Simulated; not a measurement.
`CC(=O)CC=O` + `OCF` → `O=CCOCF` + acetaldehyde  (substitution at a C–C bond)

Computed with an electronic-structure code on PBE0-D4/def2-TZVP structures; ΔE is electronic, products minus reactants. CCSD(T)/CBS is the MP2 limit (def2-TZVPP, def2-QZVPP) plus CCSD(T) − MP2 in def2-TZVPP, frozen cores. This one scheme is used for every species. DFT in def2-TZVPP. Each species was taken in one conformer, which may not be the lowest.

Q: Is it downhill or uphill in electronic energy at CCSD(T)/CBS, and by how much? (An estimate is asked.)

A: The calculation gave: Uphill: ΔE = +0.70 eV.

Q: What do these levels give: r2SCAN-D4, r2SCAN, CCSD/def2-TZVPP, CCSD(T)/def2-TZVPP, HF/def2-QZVPP, MP2/CBS(def2)? (Best estimate.)

A: Computed: r2SCAN-D4 0.70, r2SCAN 0.70, CCSD/def2-TZVPP 0.66, CCSD(T)/def2-TZVPP 0.67, HF/def2-QZVPP 0.58, MP2/CBS(def2) 0.76 eV.

Largest T1 diagnostic among the species: 0.015.

In def2-TZVPP, CCSD(T) changes the Hartree–Fock value by +0.08 eV (the triples alone add +0.01 eV) and MP2 changes it by +0.15 eV.

Wall-clock times of runs on species here: CCSD(T)/def2-TZVPP single point (4 runs), 7.5 s to 3.9 min each. They ran on 2 to 4 threads of Arm Neoverse V1 or Intel Xeon 6975P-C (where recorded). Some shared hosts; development build.
